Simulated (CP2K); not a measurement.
**r2SCAN/TZV2P-MOLOPT-SCAN-GTH (core potential) run of NSF3 (thiazyl trifluoride)**

Aim: the energy change on altering one bond length of NSF3 (thiazyl trifluoride) at r2SCAN/TZV2P-MOLOPT-SCAN-GTH (core potential), from 2 runs. 

Program for the calculation: CP2K 2026.2.

1 further run of the same task is left out (it didn't finish).

## Step 1: The molecule

NSF3 has 5 atoms, charge 0, and is taken as a singlet. SMILES: `N#S(F)(F)F`. Geometry: relaxed at PBE0-D4/def2-TZVP.

Bond lengths: N1–S2 1.409 Å, S2–F3 1.555 Å, S2–F4 1.555 Å, S2–F5 1.555 Å. Angles: N1–S2–F3 122.6°, N1–S2–F4 122.6°, N1–S2–F5 122.6°, F3–S2–F4 93.7°, F3–S2–F5 93.7°, F4–S2–F5 93.7°.

## Step 2: A single-point energy at r2SCAN/TZV2P-MOLOPT-SCAN-GTH (core potential)

job.inp

```
&GLOBAL
  PROJECT job
  RUN_TYPE ENERGY
  PRINT_LEVEL MEDIUM
&END GLOBAL
&FORCE_EVAL
  METHOD QS
  &DFT
    BASIS_SET_FILE_NAME BASIS_MOLOPT_UZH
    POTENTIAL_FILE_NAME POTENTIAL_UZH
    &QS
      METHOD GPW
      EPS_DEFAULT 1.0E-10
    &END QS
    &MGRID
      CUTOFF 550
      REL_CUTOFF 50
      NGRIDS 4
    &END MGRID
    ! no periodic images
    &POISSON
      PERIODIC NONE
      POISSON_SOLVER MULTIPOLE
    &END POISSON
    &SCF
      SCF_GUESS ATOMIC
      EPS_SCF 1.0E-06
      MAX_SCF 80
      ADDED_MOS 3
      &DIAGONALIZATION
        ALGORITHM STANDARD
      &END DIAGONALIZATION
      &MIXING
        METHOD DIRECT_P_MIXING
        ALPHA 0.4
      &END MIXING
    &END SCF
    ! functional
    &XC
      &XC_FUNCTIONAL
        &MGGA_X_R2SCAN
        &END MGGA_X_R2SCAN
        &MGGA_C_R2SCAN
        &END MGGA_C_R2SCAN
      &END XC_FUNCTIONAL
    &END XC
    ! extra output
    &PRINT
      &MOMENTS
        PERIODIC F
        REFERENCE COM
        MAX_MOMENT 1
      &END MOMENTS
      &MO ON
        ENERGIES T
        OCCUPATION_NUMBERS T
        NDIGITS 6
        &EACH
          QS_SCF 0
        &END EACH
        ADD_LAST NUMERIC
      &END MO
      &HIRSHFELD OFF
      &END HIRSHFELD
    &END PRINT
  &END DFT
  &SUBSYS
    &CELL
      ABC 9.1 9.2 9.5
      PERIODIC NONE
    &END CELL
    &COORD
      SCALED T
      N    0.46626319   0.48203207   0.62984842
      S    0.49948187   0.48242228   0.48501789
      F    0.61714231   0.38038533   0.41928421
      F    0.38285769   0.44796033   0.37015158
      F    0.55767418   0.61961467   0.40737158
    &END COORD
    &KIND N
      BASIS_SET TZV2P-MOLOPT-SCAN-GTH-q5
      POTENTIAL GTH-SCAN-q5
    &END KIND
    &KIND S
      BASIS_SET TZV2P-MOLOPT-SCAN-GTH-q6
      POTENTIAL GTH-SCAN-q6
    &END KIND
    &KIND F
      BASIS_SET TZV2P-MOLOPT-SCAN-GTH-q7
      POTENTIAL GTH-SCAN-q7
    &END KIND
  &END SUBSYS
&END FORCE_EVAL
```

Started as:

```console
$ OMP_NUM_THREADS=1 cp2k.psmp job.inp > job.out
```

What it wrote:

```text
CP2K| version string:                                       CP2K version 2026.2
 CP2K| Input file name                                                   job.inp

 GLOBAL| Basis set file name                                    BASIS_MOLOPT_UZH
 GLOBAL| Potential file name                                       POTENTIAL_UZH
 GLOBAL| Coordinate file name                                      __STD_INPUT__
 GLOBAL| Method name                                                        CP2K
 GLOBAL| Project name                                                        job
 GLOBAL| Run type                                                         ENERGY
 GLOBAL| FFT library                                                       FFTW3
 GLOBAL| Diagonalization library                                       ScaLAPACK
 GLOBAL| Global print level                                               MEDIUM
 GLOBAL| Total number of message passing processes                             1
 GLOBAL| Number of threads for this process                                    1
 GLOBAL| CPU model name                                                  UNKNOWN

 CELL| Volume [angstrom^3]:                                           795.340000
 CELL| Vector a [angstrom]:       9.100     0.000     0.000   |a| =     9.100000
 CELL| Vector b [angstrom]:       0.000     9.200     0.000   |b| =     9.200000
 CELL| Vector c [angstrom]:       0.000     0.000     9.500   |c| =     9.500000
 CELL| Angle (b,c), alpha [degree]:                                    90.000000
 CELL| Angle (a,c), beta  [degree]:                                    90.000000
 CELL| Angle (a,b), gamma [degree]:                                    90.000000
 CELL| Numerically orthorhombic:                                             YES
 CELL| Periodicity                                                          NONE

 GENERATE|  Preliminary Number of Bonds generated:                             0
 GENERATE|  Achieved consistency in connectivity generation.

 PW_GRID| Information for grid number                                          1
 PW_GRID| Cutoff [a.u.]                                                     35.3
 PW_GRID| spherical cutoff:                                                   NO
 PW_GRID|   Bounds   1              0      49                Points:          50
 PW_GRID|   Bounds   2              0      49                Points:          50
 PW_GRID|   Bounds   3              0      49                Points:          50
 PW_GRID| Volume element (a.u.^3)  0.4294E-01     Volume (a.u.^3)      5367.2204
 PW_GRID| Grid span                                                    HALFSPACE

 DFT| Spin restricted Kohn-Sham (RKS) calculation                            RKS
 DFT| Multiplicity                                                             1
 DFT| Number of spin states                                                    1
 DFT| Charge                                                                   0
 DFT| Self-interaction correction (SIC)                                       NO
 DFT| Cutoffs: density                                              1.000000E-10
 DFT|          gradient                                             1.000000E-10
 DFT|          tau                                                  1.000000E-10
 DFT|          cutoff_smoothing_range                               0.000000E+00
 DFT| XC density smoothing                                                  NONE
 DFT| XC derivatives                                                          PW

 FUNCTIONAL| MGGA_X_R2SCAN:
 FUNCTIONAL| {scale=1.000, spin-unpolarized}
 FUNCTIONAL| MGGA_C_R2SCAN:
 FUNCTIONAL| {scale=1.000, spin-unpolarized}

 QS| Method:                                                                 GPW
 QS| Density plane wave grid type                        NON-SPHERICAL FULLSPACE
 QS| Number of grid levels:                                                    4
 QS| Density cutoff [a.u.]:                                                275.0
 QS| Multi grid cutoff [a.u.]: 1) grid level                               275.0
 QS|                           2) grid level                                91.7
 QS|                           3) grid level                                30.6
 QS|                           4) grid level                                10.2
 QS| Grid level progression factor:                                          3.0
 QS| Relative density cutoff [a.u.]:                                        25.0
 QS| Interaction thresholds: eps_pgf_orb:                                1.0E-05
 QS|                         eps_filter_matrix:                          0.0E+00
 QS|                         eps_core_charge:                            1.0E-12
 QS|                         eps_rho_gspace:                             1.0E-10
 QS|                         eps_rho_rspace:                             1.0E-10
 QS|                         eps_gvg_rspace:                             1.0E-05
 QS|                         eps_ppl:                                    1.0E-02
 QS|                         eps_ppnl:                                   1.0E-07

 ATOMIC KIND INFORMATION

  1. Atomic kind: N                                     Number of atoms:       1

     Orbital Basis Set                                  TZV2P-MOLOPT-SCAN-GTH-q5

[... 131 lines left out ...]
  Step     Update method      Time    Convergence         Total energy    Change
[... 1 line left out ...]
  Decoupling Energy:                                              -0.0000027135
[... 1 line left out ...]
  Decoupling Energy:                                               0.0002175846
[... 1 line left out ...]
  Decoupling Energy:                                               0.0000122933
[... 1 line left out ...]
  Decoupling Energy:                                               0.0001907965
[... 1 line left out ...]
  Decoupling Energy:                                               0.0000805862
[... 1 line left out ...]
  Decoupling Energy:                                               0.0001708145
[... 1 line left out ...]
  Decoupling Energy:                                               0.0001452909
[... 1 line left out ...]
  Decoupling Energy:                                               0.0001422726
[... 1 line left out ...]
  Decoupling Energy:                                               0.0001455056
[... 1 line left out ...]
  Decoupling Energy:                                               0.0001465419
[... 1 line left out ...]
  Decoupling Energy:                                               0.0001463042
[... 1 line left out ...]
  Decoupling Energy:                                               0.0001462190
[... 1 line left out ...]
  Decoupling Energy:                                               0.0001462629
[... 1 line left out ...]
  Decoupling Energy:                                               0.0001462583
[... 2 lines left out ...]
  *** SCF run converged in    14 steps ***

  Electronic density on regular grids:        -31.9999999999        0.0000000001
  Core density on regular grids:               31.9999999989       -0.0000000011
  Total charge density on r-space grids:       -0.0000000009
  Total charge density g-space grids:          -0.0000000009

  Overlap energy of the core charge distribution:               0.00000122398276
  Self energy of the core charge distribution:               -243.65562935241098
  Core Hamiltonian energy:                                     67.24165152158641
  Hartree energy:                                             102.56825834721072
  Exchange-correlation energy:                                -18.83158931257121

  Total energy:                                               -92.67730757220230

 MO| EIGENVALUES AND OCCUPATION NUMBERS
 MO|
 MO|  Index      Eigenvalue [a.u.]        Eigenvalue [eV]             Occupation
 MO|      1              -1.333918             -36.297754               2.000000
 MO|      2              -1.251025             -34.042124               2.000000
 MO|      3              -1.250815             -34.036413               2.000000
[... 15 lines of this table left out ...]
 MO|     19              -0.002574              -0.070050               0.000000
 MO| Sum:                                                              32.000000
 MO| E(Fermi):           -0.313347 a.u.         -8.526603 eV
 MO| Band gap:            0.232234 a.u.          6.319402 eV

 !-----------------------------------------------------------------------------!
                     Mulliken Population Analysis

 #  Atom  Element  Kind  Atomic population                           Net charge
       1     N        1          5.032379                             -0.032379
       2     S        2          5.485317                              0.514683
       3     F        3          7.160837                             -0.160837
       4     F        3          7.160456                             -0.160456
       5     F        3          7.161010                             -0.161010
 # Total charge                             32.000000                  0.000000

 !-----------------------------------------------------------------------------!

 ELECTRIC/MAGNETIC MOMENTS
  Reference Point [Bohr]              8.69945758      8.38844358      8.20599615
  Charges
    Electronic=    -32.00000000    Core=    32.00000000    Total=    -0.00000000
  Dipoles are based on the traditional operator.
  Dipole moment [Debye]
    X=  0.4469979E+00 Y=  0.8580649E-02 Z= -0.2016797E+01  Total=      2.0657572

 ENERGY| Total FORCE_EVAL ( QS ) energy [hartree]            -92.677307572202295

 MEMORY| Estimated peak process memory [MiB]                                1035

 -------------------------------------------------------------------------------
 ----                             MULTIGRID INFO                            ----
 -------------------------------------------------------------------------------
 count for grid        1:          27793          cutoff [a.u.]          275.00
 count for grid        2:          23214          cutoff [a.u.]           91.67
 count for grid        3:          10236          cutoff [a.u.]           30.56
 count for grid        4:           3075          cutoff [a.u.]           10.19
 total gridlevel count  :          64318

 -------------------------------------------------------------------------------
 -                                                                             -
 -                                T I M I N G                                  -
 -                                                                             -
 -------------------------------------------------------------------------------
 SUBROUTINE                       CALLS  ASD         SELF TIME        TOTAL TIME
                                MAXIMUM       AVERAGE  MAXIMUM  AVERAGE  MAXIMUM
 CP2K                                 1  1.0    0.169    0.169   32.678   32.678
 qs_energies                          1  2.0    0.000    0.000   32.050   32.050
 scf_env_do_scf                       1  3.0    0.000    0.000   31.341   31.341
 scf_env_do_scf_inner_loop           14  4.0    0.001    0.001   31.341   31.341
 qs_ks_update_qs_env                 14  5.0    0.000    0.000   24.603   24.603
 rebuild_ks_matrix                   14  6.0    0.000    0.000   24.602   24.602
 qs_ks_build_kohn_sham_matrix        14  7.0    0.002    0.002   24.602   24.602
 fft_wrap_pw1pw2                    375  9.9    0.006    0.006   18.080   18.080
 qs_vxc_create                       14  8.0    0.000    0.000   18.030   18.030
 xc_vxc_pw_create                    14  9.0    0.156    0.156   18.030   18.030
 fft_wrap_pw1pw2_280                201 11.4    2.291    2.291   17.409   17.409
 xc_rho_set_and_dset_create          14 10.0    0.110    0.110   12.076   12.076
 fft3d_s                            376 11.9    9.149    9.149    9.155    9.155
 xc_functional_eval                  28 11.0    0.000    0.000    8.755    8.755
 libxc_lda_eval                      28 12.0    8.754    8.754    8.754    8.754
 -------------------------------------------------------------------------------

 -------------------------------------------------------------------------------
```

Run time: 33 s. Hardware: 1 thread of Arm Neoverse V2, shared host; peak memory 1 GiB.

[end of part 1 of 2]
